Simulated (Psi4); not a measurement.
# PBE/cc-pCVTZ (density fitting, sweep point 4) run of BNH3Cl (SMILES NBCl)

Aim: the energy change on altering one bond length of BNH3Cl at PBE/cc-pCVTZ (density fitting, sweep point 4), from 2 runs. 

Program for the calculation: Psi4 1.11.

## (1) The system as given

BNH3Cl has 6 atoms, charge 0, and is taken as a singlet. As SMILES, `NBCl`. Geometry: relaxed at PBE0-D4/def2-TZVP.

Bond lengths: N1–B2 1.383 Å, B2–Cl3 1.768 Å, N1–H4 1.005 Å, N1–H5 1.006 Å, B2–H6 1.191 Å. Angles: N1–B2–Cl3 119.7°, N1–B2–H6 121.5°, Cl3–B2–H6 118.8°, B2–N1–H4 122.2°, B2–N1–H5 123.2°, H4–N1–H5 114.7°.

## (2) The energy at PBE/cc-pCVTZ (density fitting, sweep point 4)

Input file calc.in:

```
memory 1600 MB

molecule geom {
  0 1
  N     -0.395600    -0.007800    -0.658000
  B      0.369600    -0.158900     0.483700
  Cl     0.529900     1.189300     1.616000
  H     -0.511800    -0.749300    -1.326600
  H     -0.878600     0.844500    -0.888200
  H      0.928800    -1.181900     0.727100
  symmetry c1
}

set basis cc-pCVTZ
set puream true
set scf_type df
set dft_radial_points 99
set dft_spherical_points 590

E, wfn = energy('pbe', return_wfn=True)
print_variables()
```

Launch:

```sh
psi4 -i calc.in -o calc.out -n 1
```

calc.out:

```text
Psi4 1.11 release

   => Loading Basis Set <=

    Name: CC-PCVTZ
    Role: ORBITAL
    Keyword: BASIS

         ---------------------------------------------------------
                                   SCF
                              RKS Reference
                        1 Threads,   1525 MiB Core
         ---------------------------------------------------------

  ==> Geometry <==

    Molecular point group: c1
    Full point group: C1

    Geometry (in Angstrom), charge = 0, multiplicity = 1:

       Center              X                  Y                   Z               Mass
    ------------   -----------------  -----------------  -----------------  -----------------
         N           -0.658980419316    -0.621002603188    -1.469391803239    14.003074004430
         B            0.106219580684    -0.772102603188    -0.327691803239    11.009305360000
         CL           0.266519580684     0.576097396812     0.804608196761    34.968852682000
         H           -0.775180419316    -1.362502603188    -2.137991803239     1.007825032230
         H           -1.141980419316     0.231297396812    -1.699591803239     1.007825032230
         H            0.665419580684    -1.795102603188    -0.084291803239     1.007825032230

  Running in c1 symmetry.

  Rotational constants: A =      1.72123  B =      0.18407  C =      0.16629 [cm^-1]
  Rotational constants: A =  51601.11516  B =   5518.26153  C =   4985.14629 [MHz]
  Nuclear repulsion =   85.398153537645072

  Charge       = 0
  Multiplicity = 1
  Electrons    = 32
  Nalpha       = 16
  Nbeta        = 16

  ==> Algorithm <==

  SCF Algorithm Type is DF.
  DIIS enabled.
  MOM disabled.
  Fractional occupation disabled.
  Guess Type is SAD.
  Energy threshold   = 1.00e-06
  Density threshold  = 1.00e-06
  Integral threshold = 1.00e-12

  ==> Primary Basis <==

  Basis Set: CC-PCVTZ
    Blend: CC-PCVTZ
    Number of shells: 67
    Number of basis functions: 187
    Number of Cartesian functions: 212
    Spherical Harmonics?: true
    Max angular momentum: 3

  ==> DFT Potential <==

   => LibXC <=

    Version 7.1.2

   => Composite Functional: PBE <=

    PBE GGA Exchange-Correlation Functional

    Deriv               =              1
    GGA                 =           TRUE
    Meta                =          FALSE

    Exchange Hybrid     =          FALSE
    MP2 Hybrid          =          FALSE

   => Exchange Functionals <=

    1.0000     XC_GGA_X_PBE

   => Correlation Functionals <=

    1.0000     XC_GGA_C_PBE

   => LibXC Density Thresholds  <==

    XC_GGA_C_PBE:  1.00E-12
    XC_GGA_X_PBE:  1.00E-15

   => Molecular Quadrature <=

    Radial Scheme          =       TREUTLER
    Pruning Scheme         =           NONE
    Nuclear Scheme         =       TREUTLER

    Blocking Scheme        =         OCTREE
    BS radius alpha        =              1
    Pruning alpha          =              1
    Radial Points          =             99
    Spherical Points       =            590
    Total Points           =         333515
    Total Blocks           =           2457
    Max Points             =            256
    Max Functions          =            171
    Weights Tolerance      =       1.00E-15

   => Loading Basis Set <=

    Name: (CC-PCVTZ AUX)
    Role: JKFIT
    Keyword: DF_BASIS_SCF

  ==> Integral Setup <==

  DFHelper Memory: AOs need 0.089 GiB; user supplied 0.089 GiB.
  SCF_SUBTYPE=INCORE selected. In-core MEM_DF algorithm will be used.
  Using in-core AOs.

  ==> MemDFJK: Density-Fitted J/K Matrices <==

    J tasked:                   Yes
    K tasked:                    No
    wK tasked:                   No
    Memory [MiB]:                91
    Algorithm:                 Core
    Schwarz Cutoff:           1E-12
    Mask sparsity (%):       6.9147
    Fitting Condition:        1E-10

   => Auxiliary Basis Set <=

  Basis Set: (CC-PCVTZ AUX)
    Blend: DEF2-UNIVERSAL-JKFIT
    Number of shells: 106
    Number of basis functions: 334
    Number of Cartesian functions: 397
    Spherical Harmonics?: true
    Max angular momentum: 4

  Cached 50.0% of DFT collocation blocks in 0.606 [GiB].

  Minimum eigenvalue in the overlap matrix is 8.2348763732E-04.
  Reciprocal condition number of the overlap matrix is 1.2641436248E-04.
    Using symmetric orthogonalization.

  ==> Pre-Iterations <==

  SCF Guess: Superposition of Atomic Densities via on-the-fly atomic UHF (no occupation information).

   -------------------------
    Irrep   Nso     Nmo
   -------------------------
     A        187     187
   -------------------------
    Total     187     187
   -------------------------

  ==> Iterations <==

                           Total Energy        Delta E     RMS |[F,P]|

   @DF-RKS iter SAD:  -541.03064512880781   -5.41031e+02   0.00000e+00
   @DF-RKS iter   1:  -541.01974531475298    1.08998e-02   5.42401e-03 ADIIS/DIIS
   @DF-RKS iter   2:  -539.84522815389550    1.17452e+00   8.88470e-03 ADIIS/DIIS
   @DF-RKS iter   3:  -541.41170185789053   -1.56647e+00   1.44745e-03 ADIIS/DIIS
   @DF-RKS iter   4:  -541.43783809578360   -2.61362e-02   8.18631e-04 ADIIS/DIIS
   @DF-RKS iter   5:  -541.44869349238411   -1.08554e-02   2.36952e-04 ADIIS/DIIS
   @DF-RKS iter   6:  -541.44949507382375   -8.01581e-04   6.18457e-05 DIIS
   @DF-RKS iter   7:  -541.44955951463339   -6.44408e-05   1.09075e-05 DIIS
   @DF-RKS iter   8:  -541.44956157235208   -2.05772e-06   3.20770e-06 DIIS
   @DF-RKS iter   9:  -541.44956171895490   -1.46603e-07   4.67005e-07 DIIS
  Energy and wave function converged.

  ==> Post-Iterations <==

   Electrons on quadrature grid:
      Ntotal   =   32.0000000147 ; deviation = 1.470e-08

    Orbital Energies [Eh]
    ---------------------

    Doubly Occupied:

       1A   -100.641094     2A    -13.997958     3A     -9.158430
       4A     -6.977989     5A     -6.973033     6A     -6.971444
       7A     -6.535644     8A     -0.812889     9A     -0.742986
      10A     -0.484298    11A     -0.479377    12A     -0.384775
      13A     -0.326799    14A     -0.311550    15A     -0.262334
      16A     -0.257667

    Virtual:

      17A     -0.026610    18A      0.011830    19A      0.051159
      20A      0.064970    21A      0.110699    22A      0.137797
      23A      0.161245    24A      0.162551    25A      0.187481
      26A      0.245607    27A      0.261493    28A      0.287167
      29A      0.300028    30A      0.329624    31A      0.342984
      32A      0.379059    33A      0.407780    34A      0.408600
      35A      0.449416    36A      0.469246    37A      0.473609
      38A      0.516745    39A      0.555529    40A      0.564567
      41A      0.574618    42A      0.616945    43A      0.625745
      44A      0.652493    45A      0.732706    46A      0.768472
      47A      0.839423    48A      0.888637    49A      0.930029
      50A      0.963833    51A      1.024621    52A      1.089693
      53A      1.105980    54A      1.185036    55A      1.226484
      56A      1.243439    57A      1.270331    58A      1.295857
      59A      1.325449    60A      1.376104    61A      1.407471
      62A      1.462144    63A      1.555449    64A      1.590892
      65A      1.636890    66A      1.703050    67A      1.711950
      68A      1.719253    69A      1.754687    70A      1.768779
      71A      1.815225    72A      1.841370    73A      1.871946
      74A      1.890012    75A      1.929172    76A      1.946674
      77A      1.962053    78A      2.004367    79A      2.053501
      80A      2.136716    81A      2.150124    82A      2.150448
      83A      2.213363    84A      2.252003    85A      2.265307
      86A      2.317355    87A      2.390928    88A      2.487280
      89A      2.548064    90A      2.712373    91A      2.794846
      92A      2.848477    93A      2.862942    94A      2.937753
      95A      2.979509    96A      3.060120    97A      3.093154
      98A      3.183527    99A      3.216702   100A      3.266011
     101A      3.384028   102A      3.417037   103A      3.529828
     104A      3.553183   105A      3.606858   106A      3.668097
     107A      3.674072   108A      3.762840   109A      3.795797
     110A      3.816508   111A      3.950454   112A      4.008938
     113A      4.011375   114A      4.063510   115A      4.104412
     116A      4.160573   117A      4.228243   118A      4.243961
     119A      4.360516   120A      4.444936   121A      4.551149
     122A      4.585831   123A      4.613229   124A      4.663544
     125A      4.830116   126A      4.854995   127A      4.884794
     128A      5.087650   129A      5.411290   130A      5.470196
     131A      5.573453   132A      5.603280   133A      5.714052
     134A      6.176007   135A      6.764872   136A      6.899323
     137A      9.418177   138A      9.433170   139A      9.492476
     140A      9.574831   141A      9.609314   142A      9.804229
     143A     10.567806   144A     11.013264   145A     11.384306
     146A     11.695715   147A     11.780157   148A     12.186187
     149A     17.141703   150A     19.686653   151A     20.586226
     152A     20.726406   153A     21.623409   154A     35.405479
     155A     35.405954   156A     35.406038   157A     35.406629
     158A     35.412455   159A     35.419572   160A     35.421384
     161A     36.035518   162A     36.067856   163A     36.120555
     164A     36.166504   165A     36.183650   166A     37.929491
     167A     37.933221   168A     38.039109   169A     38.183654
     170A     38.350390   171A     44.747150   172A     44.755147
     173A     44.790296   174A     44.830925   175A     44.860422
     176A     52.977649   177A     53.066989   178A     53.529349
     179A     54.458619   180A     55.047644   181A     55.429011
     182A     58.591113   183A    100.845143   184A    106.633773
     185A    107.294530   186A    107.402399   187A    113.766961

    Final Occupation by Irrep:
              A
    DOCC [    16 ]
    NA   [    16 ]
    NB   [    16 ]

  @DF-RKS Final Energy:  -541.44956171895490

   => Energetics <=

    Nuclear Repulsion Energy =             85.3981535376450722
    One-Electron Energy =                -914.6239767683543960
    Two-Electron Energy =                 327.8574524465255990
    DFT Exchange-Correlation Energy =     -40.0811909347711861
    Empirical Dispersion Energy =           0.0000000000000000
    VV10 Nonlocal Energy =                  0.0000000000000000
    Total Energy =                       -541.4495617189548966

Computation Completed

Properties will be evaluated at   0.000000,   0.000000,   0.000000 [a0]

Properties computed using the SCF density matrix

 Multipole Moments:

 ------------------------------------------------------------------------------------
     Multipole            Electronic (a.u.)      Nuclear  (a.u.)        Total (a.u.)
 ------------------------------------------------------------------------------------

 L = 1.  Multiply by 2.5417464519 to convert [e a0] to [Debye]
 Dipole X            :          1.0371696           -1.5168329           -0.4796634
 Dipole Y            :          2.2965386           -2.5325794           -0.2360408
 Dipole Z            :          3.1667516           -4.0964306           -0.9296790
 Magnitude           :                                                    1.0724249

 ------------------------------------------------------------------------------------

	total time  =         17 seconds =       0.28 minutes

  Variable Map:
  ----------------------------------------------------------------------------
  "CURRENT ENERGY"              =>    -541.449561718955
  "CURRENT REFERENCE ENERGY"    =>    -541.449561718955
  "DD SOLVATION ENERGY"         =>       0.000000000000
  "DFT FUNCTIONAL TOTAL ENERGY" =>    -541.449561718955
  "DFT TOTAL ENERGY"            =>    -541.449561718955
  "DFT VV10 ENERGY"             =>       0.000000000000
  "DFT XC ENERGY"               =>     -40.081190934771
  "GRID ELECTRONS ALPHA"        =>      16.000000007350
  "GRID ELECTRONS BETA"         =>      16.000000007350
  "GRID ELECTRONS TOTAL"        =>      32.000000014699
  "NUCLEAR REPULSION ENERGY"    =>      85.398153537645
  "ONE-ELECTRON ENERGY"         =>    -914.623976768354
  "PCM POLARIZATION ENERGY"     =>       0.000000000000
  "PE ENERGY"                   =>       0.000000000000
  "SCF ITERATION ENERGY"        =>    -541.449561718955
  "SCF ITERATIONS"              =>       9.000000000000
  "SCF TOTAL ENERGY"            =>    -541.449561718955
  "TWO-ELECTRON ENERGY"         =>     327.857452446526
  "XC GRID RADIAL POINTS"       =>      99.000000000000
  "XC GRID SPHERICAL POINTS"    =>     590.000000000000
  "XC GRID TOTAL POINTS"        =>  333515.000000000000

  Array Variable Map:
  ----------------------------------------------------------------------------
  "CURRENT DIPOLE"              =>      -0.479663360368 ... -0.929678967052 1 by 3
  "SCF DIPOLE"                  =>      -0.479663360368 ... -0.929678967052 1 by 3
  "SCF TOTAL ENERGIES"          =>    -541.030645128808 ... -541.449561718955 1 by 10

    Psi4 run time: 0:00:16.86
```

Run time: 18 s. Hardware: 1 thread of Intel Xeon 6975P-C (Granite Rapids), shared host; peak memory 1 GiB.

(Continued in part 2 of 2.)
